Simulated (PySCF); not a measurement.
**Structure elucidation problem**

Molecular formula: C$_{4}$H$_{5}$N. Simulated spectra:

$^{1}$H NMR (400 MHz, computed): δ 1.12 (m, 1H), 0.94 (m, 2H), 0.89 (m, 2H).

$^{13}$C{$^{1}$H} NMR (computed): δ 126.7, 10.1, -2.8.

Gas phase, single conformer, fast rotation and ring inversion assumed for equivalent nuclei, non-relativistic. GFN2-xTB structure; shieldings: GIAO PBE0/pcSseg-1; J: B3LYP/pcJ-1 (spin–dipole term only in couplings to heteroatoms); PySCF.

Chemical shifts δ = σref − σ; $^{1}$H and $^{13}$C against TMS, all at this level.

Problem. Choose the structure that fits.
A. C#C/C=N/C
B. C=CC1=NC1
C. C/C=C/C#N
D. N#CC1CC1

Solution. D. 

Rings plus π bonds: 3 (1 ring in the answer). 3 carbon signals for 4 carbons: some carbons are equivalent by symmetry or fast rotation. Carbon types of the structure: 1 × C, 1 × CH, 2 × CH2, which accounts for all hydrogens. δC 126.7: nitrile carbon; this is the usual window of a C≡N carbon, which has no attached hydrogen. δC 10.1, -2.8: three-membered-ring carbon; carbons of three-membered rings are unusually shielded. δH 1.12, 0.94, 0.89: hydrogen on a three-membered-ring carbon; cyclopropane-type protons are shielded by the ring.

The others: C/C=C/C#N would give 4 carbon signals, not 3; C#C/C=N/C would give 4 carbon signals, not 3; C=CC1=NC1 would give 4 carbon signals, not 3.

Splittings below 1 Hz are ignored in the labels, and close J values are merged. Couplings among chemically equivalent protons are left out too, so labels in AA′BB′ or AA′XX′ sets are apparent multiplicities. Unscaled 3J(H,H) at this level run about 10 % above measured values. Shifts are as computed. Against solution values, carbons near 30 ppm lie about +3 ppm off and those near 130 ppm about +5 ppm. Of 1211 compounds with measured shifts, 218 miss one by over three times the rms of a fit or turn the order of signals round; such compounds aren't used in these exercises.

Wall-clock times with 10 atoms in the input: PBE0/pcSseg-1 NMR shielding (4 runs), 5.6 to 10 s each; B3LYP/pcJ-1 indirect spin-spin coupling, 11 s. They ran on one thread of Arm Neoverse V1 (where recorded). The times give a sense of scale, and aren't a controlled comparison. Some hosts were shared with other jobs.
